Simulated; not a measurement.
Calculation: the program with B3LYP-D3(BJ)/def2-TZVP. No frequencies were computed at this level; a stability line speaks of the orbitals, not of the geometry.

Input:
```yaml
crystal:
  periodic: [false, false, false]
  atoms:
    - { symbol: C, position_ang: [2.123075, -0.693484, 0.385509] }
    - { symbol: C, position_ang: [1.109048, -0.305595, -0.116622] }
    - { symbol: C, position_ang: [-0.1319, 0.167272, -0.696869] }
    - { symbol: C, position_ang: [-1.225441, 0.292565, 0.364785] }
    - { symbol: H, position_ang: [3.013182, -1.036696, 0.821248] }
    - { symbol: H, position_ang: [-0.447262, -0.533707, -1.47562] }
    - { symbol: H, position_ang: [0.045092, 1.139852, -1.166013] }
    - { symbol: H, position_ang: [-0.923283, 0.994299, 1.139169] }
    - { symbol: H, position_ang: [-1.413142, -0.672129, 0.831148] }
    - { symbol: H, position_ang: [-2.14937, 0.647621, -0.086734] }
basis:
  gaussian: { orbitals: def2-tzvp }
hamiltonian:
  xc: b3lyp
  dispersion: d3bj
relax:
  max_steps: 150
```

Output:

```
Functional definition: B3LYP
984 factors; their error is unknown
mean field evaluation 1: about -4235.9000 eV, gradient 6.5e1 eV
mean field evaluation 2: about -4231.8233 eV, gradient 7.4e1 eV
mean field evaluation 4: about -4245.7164 eV, gradient 8.4e0 eV
mean field evaluation 8: about -4245.8752 eV, gradient 6.4e-2 eV
mean field evaluation 16: about -4245.8594 eV, gradient 7.1e-5 eV
mean field -4245.85937323 eV, -156.0324540195 hartree, gradient 1.2e-5 eV, S^2 0.000000; 0 other end points of the search recorded, 0 dependent functions left out
reference -4245.85963454 eV, -156.0324636223 hartree; 15, 15 occupied and 145, 145 virtual orbitals, 984 factors
relax step   1: F+E_penalty+E_count = -4246.13877418 eV  Δ(F+E_penalty+E_count) = +0.000e0 eV  max|allowed force component| = 4.612e-1 eV/Å  Δτ_max = 0.0000 Å  (28 SCF iters, accepted)
these checks for a lower state are left out or cut short: starts, cluster_reference, orbital_swaps, neighbouring_geometries, increment
984 factors; their error is unknown
mean field -4245.87292655 eV, -156.0329520945 hartree, gradient 1.8e-5 eV, S^2 0.000000; 0 other end points of the search recorded, 0 dependent functions left out
reference -4245.87318860 eV, -156.0329617247 hartree; 15, 15 occupied and 145, 145 virtual orbitals, 984 factors
relax step   2: F+E_penalty+E_count = -4246.15044321 eV  Δ(F+E_penalty+E_count) = -1.167e-2 eV  max|allowed force component| = 1.110e-1 eV/Å  Δτ_max = 0.0379 Å  (31 SCF iters, accepted)
these checks for a lower state are left out or cut short: starts, cluster_reference, orbital_swaps, neighbouring_geometries, increment
984 factors; their error is unknown
mean field evaluation 32: about -4245.8738 eV, gradient 1.8e-5 eV
mean field -4245.87375448 eV, -156.0329825204 hartree, gradient 1.8e-5 eV, S^2 0.000000; 0 other end points of the search recorded, 0 dependent functions left out
reference -4245.87401663 eV, -156.0329921543 hartree; 15, 15 occupied and 145, 145 virtual orbitals, 984 factors
relax step   3: F+E_penalty+E_count = -4246.15093338 eV  Δ(F+E_penalty+E_count) = -4.902e-4 eV  max|allowed force component| = 1.459e-2 eV/Å  Δτ_max = 0.0079 Å  (32 SCF iters, accepted)
these checks for a lower state are left out or cut short: starts, cluster_reference, orbital_swaps, neighbouring_geometries, increment
984 factors; their error is unknown
mean field -4245.87379109 eV, -156.0329838658 hartree, gradient 1.8e-5 eV, S^2 0.000000; 0 other end points of the search recorded, 0 dependent functions left out
reference -4245.87405324 eV, -156.0329934997 hartree; 15, 15 occupied and 145, 145 virtual orbitals, 984 factors
relax step   4: F+E_penalty+E_count = -4246.15094385 eV  Δ(F+E_penalty+E_count) = -1.047e-5 eV  max|allowed force component| = 6.451e-3 eV/Å  Δτ_max = 0.0011 Å  (32 SCF iters, accepted)
984 factors; their error is unknown
mean field evaluation 64: about -4245.8738 eV, gradient 1.2e-5 eV
mean field -4245.87379109 eV, -156.0329838658 hartree, gradient 1.8e-5 eV, S^2 0.000000; 1 other end points of the search recorded, 0 dependent functions left out
reference -4245.87405324 eV, -156.0329934997 hartree; 15, 15 occupied and 145, 145 virtual orbitals, 984 factors
Total energy: -4246.15120601 eV, -156.0431786761 hartree
Atom 0 at     2.150701    -0.700480     0.378317 Å, force    -0.002842    -0.006451     0.001705 eV/Å
Atom 1 at     1.127791    -0.310973    -0.114004 Å, force     0.004005     0.004388     0.003287 eV/Å
Atom 2 at    -0.128176     0.163197    -0.681120 Å, force    -0.005681     0.000487    -0.002517 eV/Å
Atom 3 at    -1.242588     0.297502     0.365126 Å, force     0.002753    -0.000697    -0.000572 eV/Å
Atom 4 at     3.057143    -1.047414     0.809362 Å, force     0.000457     0.002887    -0.002840 eV/Å
Atom 5 at    -0.443676    -0.524157    -1.471508 Å, force     0.001114    -0.000799     0.000646 eV/Å
Atom 6 at     0.042668     1.128924    -1.165772 Å, force     0.001034    -0.000161     0.000663 eV/Å
Atom 7 at    -0.956407     1.002814     1.145605 Å, force    -0.000634    -0.000177    -0.000307 eV/Å
Atom 8 at    -1.446552    -0.663647     0.837467 Å, force    -0.000411     0.000582    -0.000172 eV/Å
Atom 9 at    -2.160906     0.654233    -0.103471 Å, force     0.000203    -0.000060     0.000108 eV/Å
Dipole moment:    -0.155706     0.054644    -0.049303 e Å
```

Cost: around 19 core-seconds (rough).
